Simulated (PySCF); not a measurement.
Match the calculated data to a structure.

All candidates are C3H8S.

| technique | computed result |
| --- | --- |
| 1H NMR | chemical shifts (computed TMS as zero) by class: 2.37 (2 H), 2.06 (3 H), 1.28 (3 H) ppm [GIAO PBE0/pcSseg-1] |
| Polarisability | 60.1 au [PBE0/def2-SVPD] |
| NMR, other nuclei | isotropic shieldings of nuclei other than C and H, by class: 531 (1 S) ppm [GIAO PBE0/pcSseg-1] |
| 13C NMR | chemical shifts (computed TMS as zero) by class: 35.4 (1 C), 19.4 (1 C), 16.7 (1 C) ppm [GIAO PBE0/pcSseg-1] |
| Dipole | 1.77 D [PBE0/def2-SVPD] |
| UV, strongest line | among the 8 lowest singlet transitions: S8 at 7.72 eV (161 nm, f = 0.071) [TDDFT PBE0/def2-SVPD] |
| Triplet | lowest triplet excitation (Tamm–Dancoff): 4.98 eV [TDA PBE0/def2-SVPD] |
| Rotational structure | rotational constants A, B, C: 9.752, 3.886, 3.214 GHz [GFN2-xTB] |
| UV, first state | lowest singlet excitation: 5.43 eV (228 nm, f = 0.000) [TDDFT PBE0/def2-SVPD] |

Electronic properties: PySCF, gas phase, density fitting. Levels stand in brackets. One conformer (not necessarily the lowest) at the GFN2-xTB geometry, without solvent, vibrations or thermal averaging. Each NMR value is the plain mean over a class of atoms that symmetry, rotation or inversion makes alike.

Question: Which candidate is it?
A. `CCCS` (1-propanethiol)
B. `CCSC` (ethyl methyl sulfide)
C. `CC(C)S` (2-propanethiol)

Answer: B. It is `CCSC` (ethyl methyl sulfide). Numbering: `[CH3:1][CH2:2][S:3][CH3:4]`. Its formula, C3H8S, gives 0 degrees of unsaturation, so no ring and no π bond. 3 carbons fall into 3 classes; from least to most shielded: sp3 carbon bound to sulfur [C2] (35.4 ppm), S-methyl carbon [C4] (19.4 ppm), methyl carbon [C1] (16.7 ppm). Hydrogen classes from least to most shielded: 2 H on an sp3 carbon bound to sulfur, C2 (2.37 ppm), 3 H on an S-methyl carbon, C4 (2.06 ppm, a mean of values up to 0.7 ppm apart in this geometry), 3 H on a methyl carbon, C1 (1.28 ppm). The other shieldings belong to: 531 ppm, sulfide sulfur [S3]. The optimised geometry has point group C1 and is an asymmetric top.

The others, at the same levels:
- `CCCS` (1-propanethiol) fails: its computed 13C shifts are 35.6 (1 C), 33.7 (1 C), 16.6 (1 C) ppm, 1H shifts are 2.30 (2 H), 1.54 (2 H), 1.40 (1 H), 1.01 (3 H) ppm and rotational constant A is 23.844 GHz (against 9.752 GHz).
- `CC(C)S` fails: it has 2 carbon classes against 3; its computed 13C shifts are 39.2 (1 C), 31.9 (2 C) ppm, 1H shifts are 2.52 (1 H), 1.42 (6 H), 1.37 (1 H) ppm and rotational constant A is 7.923 GHz (against 9.752 GHz).

Each candidate is one conformer, not necessarily the lowest. Dipoles, sizes and rotational constants follow the conformer. The torsions of the flexible species, by atom-mapped SMILES:
- `[CH3:1][CH2:2][S:3][CH3:4]`: C1–C2–S3–C4 -74°
- `[CH3:1][CH2:2][CH2:3][SH:4]`: C1–C2–C3–S4 -179°, H–S4–C3–C2 -61°
- `[CH3:1][CH:2]([CH3:3])[SH:4]`: H–S4–C2–C1 -62°

Timing: 6 timed runs behind this (inputs of 12 atoms) needed 7.1 to 14 s of wall time each (median 9.7 s), on one thread (processor not recorded). Of these: PBE0/pcSseg-1 NMR shielding (3 runs), 7.1 to 8.1 s each; TDDFT PBE0/def2-SVPD, 12 s. Each time covers all that its run computed.
